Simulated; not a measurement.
Species: CH2O, SMILES `C=O` (charge 0, multiplicity 3).

### Question
Give a relaxed geometry from B3LYP-D3(BJ)/def2-TZVP run with an electronic-structure code.

### Answer
Several could match; the one computed here: the end point of this relaxation (other conformers can exist; outside a Z-matrix the atoms follow the SMILES, hydrogens last).
Cartesian coordinates (Å) in one orientation:
```xyz
4

C     -0.050     0.018     0.074
O      1.191    -0.188     0.405
H     -0.717    -0.831     0.282
H     -0.447     0.989     0.405
```
